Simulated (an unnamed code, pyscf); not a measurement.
H• + HO–OH → H₂O + OH•, a substitution at O on the doublet surface: O–O broken, H–O formed. Optimised with ωB97X-D3(BJ)/def2-SVP in PySCF. Wave-function energies: unnamed code, frozen core, RHF or UHF references. In kJ/mol, from the separated reactants.

```json
[
 {"level": "B3LYP-D3(BJ)/def2-TZVP", "barrier": "5.14", "reaction energy": "-291.07"},
 {"level": "ωB97M-D3(BJ)/def2-TZVP", "barrier": "31.23", "reaction energy": "-286.99"},
 {"level": "CCSD(T)/cc-pV(D+d)Z", "barrier": "34.15", "reaction energy": "-284.48"},
 {"level": "CCSDT(Q)/cc-pV(D+d)Z", "barrier": "?", "reaction energy": "?"},
 {"level": "CCSD(T)/cc-pV(T+d)Z", "barrier": "29.79", "reaction energy": "-294.40"},
 {"level": "CCSD(T)/cc-pV(Q+d)Z", "barrier": "?", "reaction energy": "-298.46"}
]
```

Problem. What belongs in the gaps?

Solution. 
- CCSDT(Q)/cc-pV(D+d)Z, barrier: 31.71
- CCSDT(Q)/cc-pV(D+d)Z, reaction energy: -283.12
- CCSD(T)/cc-pV(Q+d)Z, barrier: 28.21

In cc-pV(D+d)Z, going from CCSD(T) to CCSDT(Q) shifts the barrier by -2.44 and the reaction energy by +1.37 kJ/mol. With HF in the quadruple-zeta basis and the correlation energy extrapolated as X⁻³ from X = 3, 4, CCSD(T) gives 27.18 and -298.07; adding the double-zeta shift gives ΔE‡ = 24.74 and ΔE = -296.70 kJ/mol, without core correlation, relativity or geometry relaxation at these levels. On the product side the descent ends in a complex, 27.72 kJ/mol under the separated species and 347.05 kJ/mol under the saddle at ωB97X-D3(BJ)/def2-TZVP. This is the saddle that the search found; another between the same sides may lie lower. The angle at the attacked O is 161°. A UHF reference is spin-contaminated (<S²> up to 0.97). Left out: the spin-orbit lowering of OH.
